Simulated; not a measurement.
System: NH₃, charge 0, triplet. This triplet is an excited state, 5.7 eV above the singlet at CCSD(T)/cc-pV5Z. It is planar and largely of Rydberg (N 3s) character, which basis sets without diffuse functions, as used here, describe poorly: they place it too high. The energies below compare methods within one such basis. NH3 (parent SMILES N, triplet).
B3LYP-D3(BJ)/def2-TZVP minimum from the program:
```xyz
4

N      0.0000     0.0000     0.0000
H     -0.6692    -0.8742     0.0049
H     -0.4211     1.0159     0.0515
H      1.0904    -0.1417    -0.0563
```
Charge 0, spin multiplicity 3.

Total energies in cc-pVQZ, 8 correlated electrons, 1 frozen orbitals. Radicals and triplets start from unrestricted determinants; spin-orbit coupling is neglected. Correlated methods leave the cores frozen. No relativity. The spin of H3N (parent SMILES N, triplet) was assumed, and the state is the lowest solution found for it.

```json
[
 {"method": "HF", "program": "unnamed code", "energy (Eh)": "-56.04086", "minus CCSDT(Q) (mEh)": "241.60"},
 {"method": "MP2", "program": "unnamed code", "energy (Eh)": "-56.25662", "minus CCSDT(Q) (mEh)": "25.84"},
 {"method": "CCSD", "program": "unnamed code", "energy (Eh)": "-56.27352", "minus CCSDT(Q) (mEh)": "8.94"},
 {"method": "CCSD(T)", "program": "unnamed code", "energy (Eh)": "-56.28160", "minus CCSDT(Q) (mEh)": "0.86"},
 {"method": "CCSDT(Q)", "program": "unnamed code", "energy (Eh)": "-56.28246", "minus CCSDT(Q) (mEh)": "0.00"}
]
```

Rough core times of the program's runs on a shared machine: CCSD(T) under 20 s, CCSDT(Q) 20 min.
